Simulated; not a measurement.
Geometry (Å), basis cc-pVTZ-DK:
```xyz
7

C     -0.69272     0.11839    -0.00471
N      0.69818    -0.11550    -0.01936
H     -1.22205    -0.63878    -0.58426
H     -0.91948     1.14290    -0.30190
H     -1.04052     0.01035     1.04968
H      1.08189    -1.05424    -0.13393
H      1.36925     0.63793     0.13424
```

Output of a run of the program:

```
Functional definition: HF
integrals: 0.38 GiB planned
725 factors; integrals over basis functions are off by at most 1.3e-3 eV
mean field: 0.28 GiB planned
mean field evaluation 1: about -2581.6210 eV, gradient 2.7e1 eV
mean field evaluation 2: about -2581.6227 eV, gradient 2.7e1 eV
mean field evaluation 4: about -2585.2803 eV, gradient 3.0e0 eV
mean field evaluation 8: about -2585.4943 eV, gradient 2.0e-1 eV
mean field evaluation 16: about -2585.4394 eV, gradient 1.5e0 eV
mean field evaluation 32: about -2578.6314 eV, gradient 2.9e-1 eV
mean field -2585.49497174 eV, -95.0151877000 hartree, gradient 2.2e-6 eV, S^2 0.764992; 1 other end points of the search recorded, 0 dependent functions left out
2 core orbitals not correlated
reference -2585.49497174 eV, -95.0151877000 hartree; 7, 6 occupied and 121, 122 virtual orbitals, 725 factors
second order -9.56240094 eV of doubles, -0.00000000 eV of singles
coupled cluster: 0.97 GiB planned
cycle   1  -10.11265596 eV  change   -5.5e-1 eV  update   6.4e-2
cycle   2  -10.38500927 eV  change   -2.7e-1 eV  update   2.2e-2
cycle   3  -10.43687309 eV  change   -5.2e-2 eV  update   1.5e-2
cycle   4  -10.43680351 eV  change    7.0e-5 eV  update   8.1e-3
cycle   5  -10.43942080 eV  change   -2.6e-3 eV  update   3.4e-3
cycle   6  -10.43946666 eV  change   -4.6e-5 eV  update   9.5e-4
cycle   7  -10.43933167 eV  change    1.3e-4 eV  update   3.3e-4
cycle   8  -10.43934448 eV  change   -1.3e-5 eV  update   9.5e-5
cycle   9  -10.43931519 eV  change    2.9e-5 eV  update   2.8e-5
cycle  10  -10.43931825 eV  change   -3.1e-6 eV  update   9.2e-6
perturbative correction -0.33697953 eV, -0.0123837693 hartree
Total energy: -2596.27126952 eV, -95.4112093391 hartree
Relativity: scalar
```

Question: Write an input that produces this run.

Answer: One answer among several that fit: 
Input:
```yaml
crystal:
  periodic: [false, false, false]
  atoms:
    - {symbol: C, position_ang: [-0.69272317, 0.11838624, -0.00471318]}
    - {symbol: N, position_ang: [0.69817852, -0.11549684, -0.01936428]}
    - {symbol: H, position_ang: [-1.22204869, -0.63877871, -0.58426364]}
    - {symbol: H, position_ang: [-0.91948182, 1.14289724, -0.30190122]}
    - {symbol: H, position_ang: [-1.04052385, 0.01034810, 1.04968316]}
    - {symbol: H, position_ang: [1.08188890, -1.05423543, -0.13393290]}
    - {symbol: H, position_ang: [1.36925485, 0.63792927, 0.13424367]}
basis:
  gaussian:
    orbitals: cc-pVTZ-DK
total_charge: 1
magnetization: {spin_polarized: true, initial_magnetization: 1}
correlation: {method: ccsd_t, electrons: outside_noble_gas}
```
